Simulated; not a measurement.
HgS (P3₂21, No. 154), treated with dielectric-dependent PBEsol hybrid (PAW).

Run with plane-wave cutoff 460 eV, 6×6×4 k mesh (along the axes of the cell as run), Fermi–Dirac smearing 0.01 eV, exact-exchange fraction 0.108 as found, scalar-relativistic PAW data made under PBE.

Cell (relaxed with PBEsol):

Space group P3₂21 (No. 154); a = 4.140 Å, b = 4.140 Å, c = 9.412 Å, α = 90.00°, β = 90.00°, γ = 120.00°

| atom | site | symmetry | x | y | z |
|---|---|---|---|---|---|
| Hg | 3a | .2. | 0.7106 | 0.7106 | 0.0000 |
| S | 3b | .2. | 0.4994 | 0.4994 | 0.5000 |

**Question.** Estimate the band gap and smallest direct gap on the k points sampled that the calculation returns.

**Answer.** 
- band gap: 1.84 eV
- smallest direct gap on the k points sampled: 1.88 eV

Note: cell and atoms aren't relaxed at this level (pressure -0.3 GPa).

Spin–orbit coupling is not included.

The computed numbers hold no vibrational or temperature effects.
